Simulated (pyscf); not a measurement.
A first-order saddle from PySCF, ωB97X-D3(BJ)/def2-SVP:

```xyz
12

C      0.3338     1.0282     0.3148
Al    -1.6260     0.3386     0.3170
C     -1.7815    -1.0256    -1.0677
F     -2.5742     1.7256     0.1854
H      1.4643     1.4548     2.3913
H      0.6609     2.0812     0.3630
H      1.2130     0.3661     0.2276
H     -1.0465    -1.8382    -0.9409
H     -1.6598    -0.6100    -2.0826
H     -2.7840    -1.4863    -1.0291
Cl    -1.3745    -0.3194     2.3633
H      0.8275     1.0677     2.5723
```

Surface: singlet, charge 0. Lowest wavenumbers (cm⁻¹): 366i, 46, 98, 112, 153.

Task: Name the species on either side of this saddle.

Result: H₃C–Al(F)–CH₂–Cl + hydrogen (H₂) <-> methane (CH₄) + H₃C–Al(F)–Cl, a multi-bond step read from left to right: Al–C, C–Cl, H–H broken and C–H, C–H, Al–Cl formed. At ωB97M-D3(BJ)/def2-TZVP it lies +31.6 kcal/mol from the left side and +93.1 kcal/mol from the right (each side as separated species at their lowest minima found). On the reactant side the descent ends in a loose complex of the two species, 0.6 kcal/mol under the separated species and 32.3 kcal/mol under the saddle at ωB97X-D3(BJ)/def2-TZVP. On the product side the descent ends in a complex (not fully relaxed), 4.2 kcal/mol under the separated species and 95.9 kcal/mol under the saddle at ωB97X-D3(BJ)/def2-TZVP. What is counted as formed (Al–Cl) is already present as a longer contact inside the free H₃C–Al(F)–CH₂–Cl molecule, before H₂ comes near. H₃C–Al(F)–CH₂–Cl is closed by a dative Al–Cl contact. One saddle was located; it need not be the lowest between these sides.
